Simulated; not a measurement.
Consider the substitution at a C–F bond: `C/C(F)=C\F` + CH₃OH → `CO/C(C)=C\F` + H–F.

Isolated molecules relaxed with PBE0-D4/def2-TZVP; ΔE leaves out vibrations. CCSD(T)/CBS adds triple-zeta CCSD(T) − MP2 to the extrapolated MP2 energy (def2 sets, frozen cores). This one scheme is used for every species. Double bonds are as drawn, so ΔE can hold a change between cis and trans. Functionals use def2-TZVPP. B3LYP here is the variant with VWN-RPA as its local correlation; programs differ in this. Each species was taken in one conformer, which may not be the lowest.

```tsv
level	ΔE (kJ/mol)	difference from CCSD(T)/CBS
r2SCAN-D4	-19.1	8.8
PBE0-D4	-21.3	6.6
B3LYP-D4	-19.2	8.7
ωB97X-V	-17.8	10.1
ωB97M-V	-18.1	9.8
B2PLYP	-18.8	9.1
r2SCAN	-17.2	10.7
PBE0	-16.0	11.9
HF/def2-TZVPP	-7.3	20.6
CCSD/def2-TZVPP	-22.8	5.1
CCSD(T)/def2-TZVPP	-26.1	1.8
HF/def2-QZVPP	-7.6	20.3
MP2/def2-QZVPP	-35.3	-7.4
HF/CBS(def2)	-7.6	20.3
MP2/CBS(def2)	-36.0	-8.1
CCSD/CBS(def2)	-24.7	3.2
CCSD(T)/CBS	-27.9	0
```

Largest T1 diagnostic among the species: 0.012.

The D4 term adds −9.3 kJ/mol with B3LYP and −5.3 kJ/mol with PBE0; it sums over pairs of atoms, weighted by their polarisabilities, and B3LYP, whose exchange is more repulsive, gets the larger term. In def2-TZVPP, CCSD(T) changes the Hartree–Fock value by −18.7 kJ/mol (the triples alone add −3.2 kJ/mol) and MP2 changes it by −26.8 kJ/mol.

CCSD(T)/CBS has its own doubt, a few kJ/mol and more with outer-core shells, so smaller differences from it don't rank the levels.

Wall times of runs on species here (2 to 13 atoms): PBE0-D4/def2-TZVPP single point (4 runs), 0.15 to 3.3 s each on 2 to 4 threads; B97M-V/def2-TZVPP single point (3 runs), 0.45 to 6.5 s each on 2 threads; MP2/def2-QZVPP single point (2 runs), 19 to 31 s each on 2 to 4 threads; CCSD(T)/def2-TZVPP single point (4 runs), 0.25 s to 4 min each on 2 to 4 threads. The processor was Intel Xeon Platinum 8259CL (where recorded). Some hosts were shared, so the times are rough. The program was a development build.
